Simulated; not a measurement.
Reaction (substitution at a C–C bond): `CC1(F)CC1` + `C#CO` → `C#COC` + `FC1CC1`

Calculated with an electronic-structure code (gas phase, PBE0-D4/def2-TZVP geometries, no zero-point term in ΔE). CBS: MP2 limit from def2 TZ/QZ plus the TZ coupled-cluster correction, frozen cores. This one scheme is used for every species. DFT in def2-TZVPP. One conformer a species, not always the lowest.

```tsv
level	ΔE (kJ/mol)
BLYP-D4	52.1
r2SCAN-D4	60.7
B97M-V	61.1
BLYP	47.6
r2SCAN	60.1
BHLYP	53.4
CCSD/def2-TZVPP	60.4
MP2/CBS(def2)	66.9
```

Problem. What does CCSD(T)/CBS give? (Best estimate.)

Solution. Computed: +63.2 kJ/mol. The listed levels differ from it by -11.1, -2.5, -2.1, -15.6, -3.1, -9.8, -2.8, 3.7 kJ/mol.

Largest T1 diagnostic among the species: 0.013.

In def2-TZVPP, CCSD(T) changes the Hartree–Fock value by +12.4 kJ/mol (the triples alone add +0.6 kJ/mol) and MP2 changes it by +16.1 kJ/mol. Leaving LDA and LC-ωPBE aside and taking each functional with its dispersion term where it has one, the values, not all of them listed here, spread over 11.1 kJ/mol, from BLYP-D4 to PBE-QIDH. LDA lies +9.0 kJ/mol from PBE without D4. The D4 term adds +3.4 kJ/mol with B3LYP and +1.9 kJ/mol with PBE0; it sums over pairs of atoms, weighted by their polarisabilities, and B3LYP, whose exchange is more repulsive, gets the larger term.

CCSD(T)/CBS has its own doubt, a few kJ/mol and more with outer-core shells, so smaller differences from it don't rank the levels.

B3LYP here is the variant with VWN-RPA as its local correlation; programs differ in this.

Wall-clock times of runs on species here (5 to 12 atoms): LC-wPBE/def2-TZVPP single point (3 runs), 0.55 to 5.5 s each; PBE0-D4/def2-TZVPP single point (4 runs), 0.45 to 3.8 s each; PBE0-D4/def2-TZVP relaxation (4 runs), 3.5 to 30 s each; PBE0-D4/def2-TZVP vibrational analysis (3 runs), 10 to 63 s each. They ran on 2 to 4 threads of AMD EPYC 9R45 or Arm Neoverse V2 (where recorded). Some hosts were shared with other jobs. The program was a development build.
